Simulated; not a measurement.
Reaction: H2O2 (hydrogen peroxide, SMILES OO) + H+ → H3O2+ (SMILES O[OH2+])
Each species at its own B3LYP-D3(BJ)/def2-TZVP minimum.

Wanted: proton affinity (0 K, harmonic B3LYP-D3(BJ) zero-point energies), positive where energy is released, in kcal/mol. Open shells are spin-unrestricted; no spin-orbit coupling. CBS(X,Y): correlation extrapolated as X^-3, Hartree-Fock from the larger set (Q,5: extrapolated as (X+1)exp(-9√X)). A bracket is a step between two methods taken in the basis named. Functionals run without relativity, which enters their misses. Double hybrids freeze cores in their MP2 part. 'core' is core correlation in cc-pwCVTZ, 'X2C' scalar relativity in cc-pVTZ-DK, both at CCSD(T).

CCSD(T)/CBS(cc-pVQZ,cc-pV5Z) + [CCSDT(Q) - CCSD(T)]/cc-pVTZ + [CCSDTQ - CCSDT(Q)]/cc-pVDZ + core + X2C gives 157.5 kcal/mol.

Task: How far off this value is PBE/def2-TZVPD, in which direction, and which of these levels come nearer: r2SCAN/def2-TZVPD, B3LYP/def2-TZVPD, wB97M-V/def2-TZVPD, B2PLYP/def2-TZVPD, CCSD(T)/CBS(cc-pVQZ,cc-pV5Z) + core + X2C?

Result: PBE gives 156.7 kcal/mol, 0.8 kcal/mol below it. Differences of the others: r2SCAN/def2-TZVPD 0.7; B3LYP/def2-TZVPD -0.5; wB97M-V/def2-TZVPD -1.3; B2PLYP/def2-TZVPD -1.3; CCSD(T)/CBS(cc-pVQZ,cc-pV5Z) + core + X2C 0.0 kcal/mol. Nearer than PBE: r2SCAN/def2-TZVPD, B3LYP/def2-TZVPD, CCSD(T)/CBS(cc-pVQZ,cc-pV5Z) + core + X2C.
